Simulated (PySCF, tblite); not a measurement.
Isomers of [C6H10]+ (charge +1 and doublet state), one GFN2-xTB conformer each. Single-point energies are computed at B3LYP/pcH-1 (PySCF, gas phase, no added dispersion term), electronic only. GFN2-xTB treats the open shell by occupation alone, and not every SCF solution was tested for stability.

Question: Rank them by B3LYP/pcH-1 energy, lowest first (kJ/mol).
A. `[CH2:1]=[C:2]([CH3:3])[C:4]([CH2+:5])[CH3:6]` (charge +1 and doublet state) with C1–C2–C4–C5 -16°, C2–C4–C5–H -178° and 0°
B. `[CH3:1][CH:2]([CH3:3])[CH:4]1[CH:5][CH+:6]1` (charge +1 and doublet state) with C1–C2–C4–C5 56°

Answer: A (0.0), B (225.7).

As drawn, the higher has a three-membered ring, which the lower lacks. GFN2-xTB itself gives, in the same order: 0.0, 131.8. Both levels put the same isomer lowest.

Question: What happens when harmonic zero-point energies from GFN2-xTB frequencies are added?

Answer: 
```json
{"SMILES": "C=C(C)[C]([CH2+])C", "ZPE (kJ/mol)": "353.8", "electronic (kJ/mol)": "0.0", "with ZPE (kJ/mol)": "0.0"}
{"SMILES": "CC(C)C1[CH][CH+]1", "ZPE (kJ/mol)": "352.4", "electronic (kJ/mol)": "225.7", "with ZPE (kJ/mol)": "224.3"}
```

The zero-point energies span 1.4 kJ/mol. The order is unchanged.

Wall-clock times with 16 atoms in the input: PySCF (2 runs), 33 to 45 s each. They ran on one thread of Arm Neoverse V2 or Intel Xeon 6975P-C. The hosts were shared with other jobs, which can slow a run.
